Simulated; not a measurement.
The input, for the program:

```yaml
crystal:
  periodic: [false, false, false]
  atoms:
    - {symbol: Ga, position_ang: [0.000000, 0.025527, -0.002431]}
    - {symbol: H, position_ang: [0.000000, -2.047064, -0.002431]}
    - {symbol: H, position_ang: [0.000000, 0.133602, -1.354118]}
    - {symbol: H, position_ang: [0.000000, 0.147632, 1.524739]}
basis:
  gaussian: {orbitals: 6-31G}
total_charge: 1
magnetization: {spin_polarized: false, initial_magnetization: 1}
correlation: {method: fic_mrcisd_q, electrons: outside_noble_gas, active_space: {window: {electrons: 1, orbitals: 2}, states: [{multiplicity: 2, weights: [1, 1, 0.5, 0.5]}]}}
```

```sh
$ dft run in.yaml --threads 1 --pin off --events-out ev --progress --plain --max-ram 2393MiB
```

The program prints:

```
593 factors; integrals over basis functions are off by at most 2.5e-7 eV
mean field evaluation 1: about -52361.1597 eV, gradient 8.5e0 eV
mean field evaluation 2: about -52361.1742 eV, gradient 8.5e0 eV
mean field evaluation 4: about -52361.9918 eV, gradient 5.7e-1 eV
mean field evaluation 8: about -52361.9936 eV, gradient 5.3e-2 eV
mean field -52361.99357148 eV, -1924.2677715180 hartree, gradient 8.5e-6 eV, S^2 0.750000; 0 other end points of the search recorded, 0 dependent functions left out
reference -52361.99357148 eV, -1924.2677715180 hartree; 17, 16 occupied and 18, 19 virtual orbitals, 593 factors
Error: 4 states are sought, and the space of determinants holds 2 states of this symmetry and spin
```

The run gave no result to rely on (stopped by an error).

Ran on 1 thread of Arm Neoverse V1, shared host: 0.42 s wall, 0.06 GiB peak host memory.
